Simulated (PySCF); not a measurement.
# CH3B (SMILES B[CH]): levels of theory compared

We compute a comparison of 6 runs (USVWN5/STO-3G, UMP2/STO-3G, UCCSDT/STO-3G, UCISD/STO-3G, UCCSD(T)/STO-3G, FCI/STO-3G) of CH3B. The job is set up through a Python script.

Program for the calculation: PySCF 2.14.0.

8 further runs of the same task are left out: 8 set aside as unsound or not needed.

### 1 The system as given

CH3B: 5 atoms, total charge 0, spin state triplet. SMILES: `B[CH]`. The B1–H4 distance was set to 1.761 Å, away from the relaxed value. At this shape a bond of the SMILES string is far longer than usual.

Bond lengths: B1–C2 1.463 Å, B1–H3 1.182 Å, C2–H5 1.068 Å. Angles: B1–C2–H5 150.8°, C2–B1–H3 120.4°. A long bond or contact: B1–H4 1.761 Å.

### 2 A single-point energy at USVWN5/STO-3G (run 1)

Input file job.py:

```python
from pyscf import gto, dft

system = gto.Mole()
system.atom = '''
B      0.023658    -0.265722     0.358671
C      0.883648     0.915228     0.288061
H      0.067558    -0.982572     1.296851
H     -1.104620    -0.672740    -0.931370
H      1.634188     1.548528     0.707911
'''
system.max_memory = 1860
system.spin = 2
system.verbose = 4
system.basis = 'sto-3g'
system.charge = 0
system.build()

mf = dft.UKS(system, xc='svwn')
mf.conv_tol = 1e-10
mf.grids.level = 5
mf.kernel()
if not mf.converged:
    mf = mf.newton().run(mf.mo_coeff, mf.mo_occ)

energy = mf.e_tot
print('E(%s) = %.9f' % ('SVWN5', energy))
```

On the command line:

```
$ OMP_NUM_THREADS=1 python job.py
```

Standard output:

```text
PySCF version 2.14.0

[... 56 lines left out ...]
WARN: HOMO -0.126267600729378 >= LUMO -0.192080843877949
[... 5 lines left out ...]
WARN: HOMO -0.0937647376109705 >= LUMO -0.0950040341437663
[... 5 lines left out ...]
WARN: HOMO -0.105023237134404 >= LUMO -0.108274904447465
[... 38 lines left out ...]
converged SCF energy = -63.0171822085461  <S^2> = 2.0049096  2S+1 = 3.0032713
E(SVWN5) = -63.017182209
```

Wall time 1.8 s (1 thread of Arm Neoverse V2, shared host); peak memory 0.13 GiB.

### 3 A single-point energy at UMP2/STO-3G (run 2)

Input file job.py:

```python
from pyscf import gto, mp

system = gto.M(
    atom='''
B      0.044707    -0.502142     0.677790
C      1.669853     1.729530     0.544356
H      0.127666    -1.856792     2.450693
H     -2.087429    -1.271294    -1.760034
H      3.088168     2.926294     1.337758
''',
    max_memory=1860,
    verbose=3,
    spin=2,
    unit='bohr',
    basis='sto-3g',
)

calc0 = system.UHF()
calc0.conv_tol = 1e-10
calc0.kernel()
if not calc0.converged:
    calc0 = calc0.newton().run(calc0.mo_coeff, calc0.mo_occ)

pt = mp.MP2(calc0, frozen=2).run()
energy = pt.e_tot
print('Final energy', energy)
```

On the command line:

```
$ OMP_NUM_THREADS=1 python job.py
```

Standard output:

```text
WARN: HOMO -0.0187104049637289 >= LUMO -0.0897798545990811

converged SCF energy = -63.284432550149  <S^2> = 2.1772434  2S+1 = 3.1159226
E(UMP2) = -63.347467692955  E_corr = -0.0630351428059161
E(SCS-UMP2) = -63.3541094337651  E_corr = -0.0696768836160579
Final energy -63.34746769295495
```

Run time: 0.58 s. Hardware: 1 thread of Arm Neoverse V2, shared host; peak memory 0.12 GiB.

Runs 3 to 5 aren't shown in full; the table further down has their settings and results.

### 4 The energy at FCI/STO-3G (run 6)

Input file run.py:

```python
from pyscf import gto, mcscf

mol = gto.M(
    atom=[
    ('B', (0.023658, -0.265722, 0.358671)),
    ('C', (0.883648, 0.915228, 0.288061)),
    ('H', (0.067558, -0.982572, 1.296851)),
    ('H', (-1.104620, -0.672740, -0.931370)),
    ('H', (1.634188, 1.548528, 0.707911)),
],
    spin=2,
    verbose=3,
    basis='sto-3g',
    charge=0,
    max_memory=1860,
)

mf = mol.ROHF()
mf.conv_tol = 1e-10
mf.kernel()
if not mf.converged:
    mf = mf.newton().run(mf.mo_coeff, mf.mo_occ)

cas = mcscf.CASCI(mf, mf.mo_coeff.shape[-1] - 2, (mol.nelec[0] - 2, mol.nelec[1] - 2))  # full CI above the frozen core
cas.fix_spin_(ss=2.0)
cas.kernel()
e_tot = cas.e_tot
print('E(%s) = %.9f' % ('FCI', e_tot))
```

On the command line:

```
$ OMP_NUM_THREADS=1 python run.py
```

Standard output:

```text
converged SCF energy = -63.2737343738869
CASCI E = -63.3937696446305  E(CI) = -21.0890575339617  S^2 = 2.0000000
E(FCI) = -63.393769645
```

Run time: 3 s. Hardware: 1 thread of Arm Neoverse V2, shared host; peak memory 0.15 GiB.

### 5 The series

| run | level | integration grid | frozen core orbitals | energy (Eh) | dipole moment (D) of the reference | HOMO energy (eV) | LUMO energy (eV) | wall time |
| --- | --- | --- | --- | --- | --- | --- | --- | --- |
| 1 | USVWN5/STO-3G | 5 | – | -63.017182 | 1.36 | -2.87 | -2.80 | 1.8 s |
| 2 | UMP2/STO-3G | – | 2 | -63.347468 | 1.06 | -8.77 | 4.62 | 0.58 s |
| 3 | UCCSDT/STO-3G | – | 2 | -63.393716 | 1.06 | -8.77 | 4.62 | 1 s |
| 4 | UCISD/STO-3G | – | 2 | -63.384122 | 1.06 | -8.77 | 4.62 | 0.58 s |
| 5 | UCCSD(T)/STO-3G | – | 2 | -63.392957 | 1.06 | -8.77 | 4.62 | 0.6 s |
| 6 | FCI/STO-3G | – | 2 | -63.393770 | 1.30 | – | – | 3 s |

### 6 Summary of results

| quantity | value |
| --- | --- |
| run 6: total energy | -63.39377 Eh |
| run 6: dipole moment (Hartree–Fock density) | 1.30 D |
| run 6: correlation energy (2 core orbitals frozen) | -120.0 mEh |

What this shows: Against full CI in this basis: UMP2 +46.3 mEh; UCCSDT +0.1 mEh; UCISD +9.6 mEh; UCCSD(T) +0.8 mEh. In runs 1, 2, 3, 4, 5, 6 the basis is minimal, so the values are rough. Spin contamination of the reference: run 3 ⟨S²⟩ = 2.18, run 4 ⟨S²⟩ = 2.18, run 5 ⟨S²⟩ = 2.18, run 2 ⟨S²⟩ = 2.18. All runs together took 7.6 s, the longest 3 s.
